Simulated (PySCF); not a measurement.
Cost of one run: shielding job, `[C@@H]12C[C@@H](F)[C@H]2C1`.

Method: GIAO PBE0/pcSseg-1 NMR shielding, non-relativistic, gas phase (PySCF 2.14.0, density-fitted response routines). Geometry: GFN2-xTB. Work: shieldings, ring-centre shieldings, charges and field gradients, density fitting. The input is one job of a driver script: a line of settings, then coordinates in Å.

Input:
```
{"job": {"kind": "nmr", "xc": "PBE0", "basis": "pcSseg-1"}, "charge": 0, "multiplicity": 1}
F      0.967479     1.790234    -0.768966
C      0.892168     0.803574     0.189024
C      1.007482    -0.639210    -0.337879
C     -0.382494    -0.920835     0.224599
C     -1.356113     0.008479    -0.421943
C     -0.503818     0.506636     0.706504
H      1.621383     1.068394     0.958715
H      1.809514    -1.201781     0.132972
H      1.092541    -0.718091    -1.420538
H     -0.668293    -1.833225     0.718423
H     -1.169057     0.366563    -1.423279
H     -2.400124    -0.140523    -0.191442
H     -0.915055     0.910270     1.616082
```

Hardware: one thread of an Arm Neoverse V1 (shared host).

Problem. How large is the basis?

Solution. 137 functions for 46 electrons, with 706 fitting functions; the fitted three-index integrals, 706 × 137 × 138/2 numbers of 8 bytes, come to 51 MiB.

Problem. Which is nearest to the wall time?
A. 1.5 s
B. 12 s
C. 97 s

Solution. B. The run took 12 s. The SCF took 12 cycles.

Problem. At this speed, how long would 5000 such jobs take on 16 cores, one job a core?

Solution. 5000/16 gives 313 rounds of 12 s, about 63 min of wall time and 17 core-hours, if the jobs don't slow each other.

The SCF part of the output:
```
coarse grid: 10856 points
cycle   1  E = -294.0717764097  dE =  9.828e-01  |g| = 4.991e-01  |ddm| = 3.168e+00
cycle   2  E = -294.0486950090  dE =  2.308e-02  |g| = 6.587e-01  |ddm| = 8.471e-01
cycle   3  E = -294.1196492305  dE = -7.095e-02  |g| = 5.192e-02  |ddm| = 4.838e-01
cycle   4  E = -294.1199942918  dE = -3.451e-04  |g| = 3.092e-02  |ddm| = 5.934e-02
cycle   5  E = -294.1201984138  dE = -2.041e-04  |g| = 3.937e-03  |ddm| = 2.786e-02
cycle   6  E = -294.1202012661  dE = -2.852e-06  |g| = 1.172e-03  |ddm| = 4.508e-03
final grid: 105248 points
cycle   7  E = -294.1634794229  dE = -4.020e-05  |g| = 8.585e-03  |ddm| = 3.440e-02
cycle   8  E = -294.1634656385  dE =  1.378e-05  |g| = 1.207e-02  |ddm| = 1.778e-02
cycle   9  E = -294.1634970360  dE = -3.140e-05  |g| = 9.644e-04  |ddm| = 9.744e-03
cycle  10  E = -294.1634971851  dE = -1.491e-07  |g| = 2.644e-04  |ddm| = 8.697e-04
cycle  11  E = -294.1634971958  dE = -1.072e-08  |g| = 4.398e-05  |ddm| = 2.250e-04
cycle  12  E = -294.1634971962  dE = -3.587e-10  |g| = 1.630e-05  |ddm| = 5.271e-05
converged SCF energy = -294.1634971962
```

On the final grid dE counts from the start density on that grid.

Times come from a shared host and carry two figures at best.
